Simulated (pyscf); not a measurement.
H₃C–Ga(CH₃)–Cl → H₃C–CH₃ + Cl–Ga [singlet], a 1,1-elimination (singlet surface; C–Ga, C–Ga broken, C–C formed). Structures and frequencies: ωB97X-D3(BJ)/def2-SVP in PySCF. Energies in kcal/mol from the reactant's lowest minimum found.

Small-basis levels: PySCF, no dispersion term, spherical d functions. AM1 to PM7: differences of heats of formation from MOPAC, which are fitted to 298 K values and so differ in kind from electronic energies by zero-point and thermal terms. Cost: rough CPU time at the saddle relative to B3LYP/6-31G*+LANL2DZ, from one job on a shared machine.

```json
[
 {"level": "MP2/6-31G*+LANL2DZ", "barrier": "105.5", "reaction energy": "+2.1", "cost": "0.1"},
 {"level": "PBE/6-31G*+LANL2DZ", "barrier": "90.2", "reaction energy": "+5.1", "cost": "1"},
 {"level": "B3LYP/6-311+G**+LANL2DZ", "barrier": "97.6", "reaction energy": "+4.0", "cost": "2"},
 {"level": "PBE/def2-SVP", "barrier": "88.5", "reaction energy": "+2.0", "cost": "2"},
 {"level": "B3LYP/def2-SVP", "barrier": "94.9", "reaction energy": "-2.3", "cost": "1"},
 {"level": "AM1", "barrier": "17.7", "reaction energy": "-36.8", "cost": "–"},
 {"level": "PM6", "barrier": "95.5", "reaction energy": "+2.3", "cost": "–"},
 {"level": "ωB97M-D3(BJ)/def2-TZVP", "barrier": "102.4", "reaction energy": "+3.3", "cost": "–"}
]
```

Against the last row the barrier runs from -84.7 (AM1) to +3.1 kcal/mol (MP2/6-31G*+LANL2DZ). ωB97M-D3(BJ)/def2-TZVP has limits of its own. The same reactants have a lower exit, to CH₃• + [H₃C–Ga–Cl]• (no saddle counted: cutting one bond costs +78.0 kcal/mol at ωB97M-D3(BJ)/def2-TZVP, against +102.4 kcal/mol here). This is the saddle that the search found; another between the same sides may lie lower. A restricted solution here is unstable towards spin polarisation, so biradical character is likely and single-reference numbers are less safe. In the def2 sets elements up to Kr have no core potential.
